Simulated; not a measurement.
The first iterations of a band of BH3O + FH (7 atoms, charge 0, multiplicity 1).

Theory: RKS BLYP-D4/def2-mTZVP.

```
movable images  : 7
climbing image  : yes
spring          : 5.0 eV/Å²
optimiser       : quadratic models (default)
start path      : through a guess of the saddle point
force threshold : 0.05 eV/Å
iteration limit : 60
end points      : relaxed
```

Image 0:

```xyz
7
Properties=species:S:1:pos:R:3
B -0.334 -0.494 -0.253
H -0.761 0.191 0.656
O 0.939 -0.352 -0.690
H 1.451 0.336 -0.210
H -1.035 -1.306 -0.777
F 1.226 1.709 1.306
H 0.339 1.367 1.359
```

Image 8:

```xyz
7
Properties=species:S:1:pos:R:3
B 0.388 0.223 -0.747
H -0.839 0.598 2.813
O 1.616 -0.340 -0.577
H 1.633 -1.292 -0.791
H -0.574 -0.379 -1.126
F 0.274 1.533 -0.473
H -0.674 1.106 2.291
```

| iteration | highest image above the first end (eV) | largest band force component (eV/Å) |
| --- | --- | --- |
| 1 | 20.748 | 131.499 |
| 2 | 3.109 | 21.232 |
| 3 | 1.715 | 14.558 |
| 4 | 1.406 | 3.792 |
| 5 | 1.199 | 1.936 |
| 6 | 1.734 | 6.123 |
| 7 | 1.229 | 5.255 |
| 8 | 0.820 | 8.596 |
| 9 | 0.511 | 1.479 |
| 10 | 0.462 | 1.060 |
| 11 | 0.742 | 2.819 |
| 12 | 1.031 | 1.106 |

Problem. Does the band converge within its limit, and where does its top end?

Solution. It converged. It ended after 38 iterations with the highest image 1.050 eV above the first end. The profile has 2 maxima (images 3, 6) with wells between them (image 5): this band takes more than one step, which may be the mechanism or a detour left from its start path. A structure lower than the last end lies on the path between it and the top, so the climb from that side starts below the end, which may itself be a saddle point or a shallow side well. Neighbouring images differ by up to 2.3 eV, so the band resolves the path poorly. A vibrational analysis at the climbing image gives one clearly imaginary mode, 1142i cm⁻¹: a first-order saddle point. The orbitals stay closed-shell, which can raise the energy where a bond breaks towards radicals; this wasn't checked here.

Run time: 5.5 min on 1 thread of Arm Neoverse V2, on a shared host, peak memory 0.12 GiB.
